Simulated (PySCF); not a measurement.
A mixed set of molecules.

All values: CAM-B3LYP/def2-SVPD (PySCF) at PBE0-D3(BJ)/def2-SVP geometries, gas phase, one conformer each. Core orbitals are frozen in the response; Δα² is half the sum of the squared differences of the principal polarisabilities. The calculation is non-relativistic, for gallium and germanium too. Dipoles and anisotropies that the point group forbids are given as zero.

Question: Rank by HOMO–LUMO gap, lowest first.
A. `N#[C][GaH2]`
B. `C=C[C@H](C)C(=O)O`
C. `[Na][Na]`
D. `FCCC=C`
E. `C=N[C@@H]1C[O][GeH2][O]1`
F. `F[C@@H]1CCCOC[C@H]1F`

Answer: C (3.58 eV), A (8.86 eV), E (9.49 eV), B (9.69 eV), D (10.07 eV), F (10.43 eV).

Question: Rank by HOMO energy, lowest first.
A. `C=CCCF`
B. `[Na][Na]`
C. `N#[C][GaH2]`
D. `F[C@@H]1CCCOC[C@H]1F`

Answer: C (-10.67 eV), D (-9.26 eV), A (-8.95 eV), B (-4.34 eV).

Question: Rank by dipole moment, lowest first.
A. `[CH2:1]=[CH:2][CH2:3][CH2:4][F:5]` with C1–C2–C3–C4 125°, C2–C3–C4–F5 60°
B. sodium diatomic, `[Na][Na]`
C. GaH2(CN), `[H][Ga]([H])[C]#N`
D. `[O:1]=[C:2]1[CH2:3][CH2:4][CH2:5][CH2:6][O:7]1` with O1–C2–C3–C4 -162°, C2–C3–C4–C5 -45°, C3–C4–C5–C6 59°, C4–C5–C6–O7 -52° (delta-valerolactone)
E. `[CH2:1]=[CH:2][C@H:3]([CH3:4])[C:5](=[O:6])[OH:7]` with C1–C2–C3–C4 -122°, C2–C3–C5–O6 81°, C3–C5–O7–H 177°

Answer: B (0.00 D), E (1.60 D), A (1.78 D), C (3.86 D), D (5.06 D).

All values together:

```tsv
SMILES	formula	μ (D)	HOMO (eV)	LUMO (eV)	α (Å³)	Δα (Å³)	electrons	α per electron (Å³)	ΔSCF removal energy (eV)
F[C@@H]1CCCOC[C@H]1F	C6H10F2O	3.73	-9.26	1.17	11.00	1.82	72	0.153	–
O=C1CCCCO1	C5H8O2	5.06	-9.24	0.86	9.44	2.84	54	0.175	10.13
C=CCCF	C4H7F	1.78	-8.95	1.12	7.70	3.07	40	0.193	9.94
[H][Ga]([H])[C]#N	CH2GaN	3.86	-10.67	-1.81	6.33	3.17	46	0.138	–
C=N[C@@H]1C[O][GeH2][O]1	C3H7GeNO2	1.81	-8.91	0.58	11.13	3.15	80	0.139	9.71
C=C[C@H](C)C(=O)O	C5H8O2	1.60	-9.07	0.62	10.18	3.02	54	0.189	9.91
[Na][Na]	Na2	0.00	-4.34	-0.76	34.74	20.96	22	1.579	5.09
```

Conformers: `[F:1][C@@H:2]1[CH2:3][CH2:4][CH2:5][O:6][CH2:7][C@H:8]1[F:9]` with F1–C2–C3–C4 155°, C2–C3–C4–C5 67°, C3–C4–C5–O6 -55°, C4–C5–O6–C7 80°; `[O:1]=[C:2]1[CH2:3][CH2:4][CH2:5][CH2:6][O:7]1` with O1–C2–C3–C4 -162°, C2–C3–C4–C5 -45°, C3–C4–C5–C6 59°, C4–C5–C6–O7 -52°; `[CH2:1]=[CH:2][CH2:3][CH2:4][F:5]` with C1–C2–C3–C4 125°, C2–C3–C4–F5 60°; `[CH2:1]=[N:2][C@@H:3]1[CH2:4][O:5][GeH2:6][O:7]1` with C1–N2–C3–C4 124°, N2–C3–C4–O5 -90°, C3–C4–O5–Ge6 -29°, C4–O5–Ge6–O7 13°, O5–Ge6–O7–C3 8°; `[CH2:1]=[CH:2][C@H:3]([CH3:4])[C:5](=[O:6])[OH:7]` with C1–C2–C3–C4 -122°, C2–C3–C5–O6 81°, C3–C5–O7–H 177°.

A dash marks a removal energy that wasn't run or isn't settled.

Q: By how much does the ΔSCF value exceed −ε(HOMO) over the species that have both?

A: By 0.75 to 0.99 eV, 0.85 eV on average, over 5 species.

Time and hardware: 7 timed runs behind this (TDDFT CAM-B3LYP/def2-SVPD; inputs of 2 to 19 atoms) took 1.6 s to 6.2 min of wall time each (median 1.8 min), on one thread of various Arm Neoverse and Intel Xeon processors (where recorded). Some hosts were shared with other jobs.
